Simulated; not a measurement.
Input:

Input:
```yaml
crystal:
  periodic: [false, false, false]
  atoms:
    - {symbol: Li, position_ang: [-0.00000000, -0.00000000, -1.22205568]}
    - {symbol: F, position_ang: [0.00000000, 0.00000000, 0.40735189]}
basis:
  gaussian:
    orbitals: def2-SVPD
total_charge: -1
magnetization: {spin_polarized: true, initial_magnetization: 1}
correlation: {method: ccsd_t, electrons: outside_noble_gas}
output: {forces: true}
```

Question: What final total energy does it print?

Answer: -107.09893 Eh (CCSD(T)/def2-SVPD). The basis has 35 functions.
